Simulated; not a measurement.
Born–Oppenheimer molecular dynamics of BFH₃N (6 atoms, charge 0, multiplicity 1). It starts from a relaxed structure.

These are results of RKS B3LYP-D4/def2-SVP, not measurements.

```yaml
ensemble: NVE (velocity Verlet)
time_step: 0.5 fs
steps_asked: 250
starting_velocities_drawn_for: 300 K
seed: 7516
```

Frames 2.5 fs apart, positions in Å.

Velocities at 95.0 fs (Å/ps):

```
B -0.54 1.57 4.00
N -1.19 -0.97 -1.42
H 0.32 4.53 11.24
H 5.23 1.11 4.09
F 1.34 -0.01 -1.36
H -8.34 -8.77 -12.87
```

```xyz
6
Properties=species:S:1:pos:R:3 time_fs=95.0 energy_less_start_eV=0.114 T=84
B -0.029 0.008 0.070
N 0.010 0.001 1.453
H -0.820 -0.138 2.074
H 0.935 0.127 1.981
F 1.144 0.130 -0.571
H -1.025 -0.190 -0.572
6
Properties=species:S:1:pos:R:3 time_fs=97.5 energy_less_start_eV=0.049 T=206
B -0.029 0.011 0.078
N 0.008 -0.001 1.455
H -0.789 -0.121 2.077
H 0.895 0.123 1.961
F 1.147 0.130 -0.575
H -1.044 -0.206 -0.598
6
Properties=species:S:1:pos:R:3 time_fs=100.0 energy_less_start_eV=0.144 T=29
B -0.030 0.010 0.080
N 0.007 -0.002 1.461
H -0.755 -0.102 2.065
H 0.838 0.117 1.930
F 1.150 0.131 -0.578
H -1.039 -0.203 -0.599
6
Properties=species:S:1:pos:R:3 time_fs=102.5 energy_less_start_eV=0.030 T=242
B -0.029 0.006 0.076
N 0.002 -0.003 1.463
H -0.794 -0.092 2.090
H 0.894 0.127 1.956
F 1.150 0.132 -0.581
H -1.014 -0.184 -0.574
6
Properties=species:S:1:pos:R:3 time_fs=105.0 energy_less_start_eV=0.123 T=67
B -0.025 0.000 0.070
N -0.001 -0.004 1.467
H -0.831 -0.083 2.100
H 0.934 0.135 1.976
F 1.150 0.134 -0.584
H -1.006 -0.158 -0.552
6
Properties=species:S:1:pos:R:3 time_fs=107.5 energy_less_start_eV=0.020 T=261
B -0.016 -0.007 0.066
N -0.001 -0.003 1.477
H -0.812 -0.070 2.063
H 0.874 0.129 1.950
F 1.148 0.135 -0.586
H -1.038 -0.132 -0.553
6
Properties=species:S:1:pos:R:3 time_fs=110.0 energy_less_start_eV=0.106 T=100
B -0.006 -0.013 0.066
N -0.001 -0.002 1.482
H -0.811 -0.059 2.035
H 0.837 0.125 1.952
F 1.146 0.137 -0.588
H -1.074 -0.107 -0.560
6
Properties=species:S:1:pos:R:3 time_fs=112.5 energy_less_start_eV=0.066 T=175
B -0.002 -0.019 0.070
N -0.002 -0.002 1.476
H -0.863 -0.053 2.044
H 0.890 0.133 2.016
F 1.145 0.138 -0.590
H -1.073 -0.085 -0.552
6
Properties=species:S:1:pos:R:3 time_fs=115.0 energy_less_start_eV=0.083 T=144
B -0.002 -0.023 0.076
N -0.001 -0.002 1.472
H -0.877 -0.047 2.031
H 0.881 0.130 2.052
F 1.143 0.139 -0.592
H -1.037 -0.070 -0.530
6
Properties=species:S:1:pos:R:3 time_fs=117.5 energy_less_start_eV=0.078 T=152
B -0.003 -0.024 0.083
N 0.002 -0.001 1.473
H -0.841 -0.041 1.988
H 0.794 0.114 2.037
F 1.143 0.139 -0.595
H -1.008 -0.067 -0.516
6
Properties=species:S:1:pos:R:3 time_fs=120.0 energy_less_start_eV=0.057 T=190
B 0.000 -0.021 0.092
N 0.003 -0.001 1.471
H -0.854 -0.040 1.973
H 0.782 0.106 2.064
F 1.142 0.139 -0.598
H -1.021 -0.079 -0.527
6
Properties=species:S:1:pos:R:3 time_fs=122.5 energy_less_start_eV=0.116 T=80
B 0.005 -0.016 0.096
N 0.002 -0.002 1.467
H -0.907 -0.044 1.978
H 0.837 0.106 2.120
F 1.142 0.138 -0.600
H -1.049 -0.102 -0.544
```

Of the whole run (125 fs, mean temperature of the second half 149 K): The conserved energy stayed within 0.56 meV per atom of its start (net change 0.17 meV per atom), so the integration is sound. The temperature averaged 0.50 of the 300 K drawn at the start: a run that starts near a minimum puts about half its kinetic energy into the potential. A run of 0.12 ps of so small a system gives no equilibrium averages.

Run time: 3.4 min on 1 thread of Intel(R) Xeon(R) 6975P-C (Granite Rapids) (shared host), peak memory 0.12 GiB.
